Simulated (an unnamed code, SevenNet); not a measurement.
## Bulk modulus B0 of chalcopyrite ZnSiP2 at several levels of theory

No measured value is used here.

```
level (code)              value (GPa)  cell (Å³/atom)
------------------------  -----------  --------------
SevenNet-l3i5 (SevenNet)         79.1           19.36
LDA (unnamed code)                     98.0           18.26
BLYP (unnamed code)                    72.3           20.27
PBE (unnamed code)                     84.3           19.34
revPBE (unnamed code)                  79.7           19.70
PBE-D3(BJ) (unnamed code)              92.6           18.66
PBE-D4 (unnamed code)                  92.9           18.68
PBEsol-D3(BJ) (unnamed code)           98.8           18.21
r²SCAN (unnamed code)                  93.6           18.92
r²SCAN-D4 (unnamed code)               96.2           18.71
r²SCAN+rVV10 (unnamed code)            96.1           18.77
```

Each level is taken at its own relaxed cell. Cutoffs differ between the levels. The unnamed code's density-functional and Hartree–Fock values are scalar-relativistic unless marked +SOC, with PAW data made under PBE.

Machine-learned potentials (SevenNet-l3i5) are trained on DFT data, which may include these solids.

The unnamed code is an electronic-structure program.
